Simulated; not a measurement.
Reaction (substitution at a C–C bond): `C#CCCN` + CH₃SH → `CSCN` + `C#CC`

Program: an electronic-structure code. Geometries: PBE0-D4/def2-TZVP. ΔE: electronic, gas phase. CCSD(T)/CBS is the MP2 limit (def2-TZVPP, def2-QZVPP) plus CCSD(T) − MP2 in def2-TZVPP, frozen cores. This one scheme is used for every species. Functionals use def2-TZVPP. Each species was taken in one conformer, which may not be the lowest.

| level | ΔE (kJ/mol) |
| --- | --- |
| PBE-D4 | -17.0 |
| MP2/def2-TZVPP | -6.8 |
| CCSD(T)/def2-TZVPP | -4.1 |
| MP2/CBS(def2) | -9.4 |

Problem. What does CCSD(T)/CBS give? (An estimate is asked.)

Solution. The calculation gave: -6.6 kJ/mol. The listed levels differ from it by -10.4, -0.2, 2.5, -2.8 kJ/mol.

Largest T1 diagnostic among the species: 0.011.

In def2-TZVPP, CCSD(T) changes the Hartree–Fock value by −6.6 kJ/mol (the triples alone add −2.7 kJ/mol) and MP2 changes it by −9.4 kJ/mol. From PBE to PBE0 (25 % exact exchange), in def2-TZVPP and without D4, ΔE moves by +5.1 kJ/mol.

CCSD(T)/CBS has its own doubt, a few kJ/mol and more with outer-core shells, so smaller differences from it don't rank the levels.

Wall-clock times of runs on species here (6 to 12 atoms): PBE-D4/def2-TZVPP single point (4 runs), 0.4 to 3.8 s each; CCSD(T)/def2-TZVPP single point (4 runs), 1.4 s to 7.8 min each. They ran on 2 to 4 threads of various Arm Neoverse and Intel Xeon processors. The hosts were shared, so the times are rough. The program was a development build.
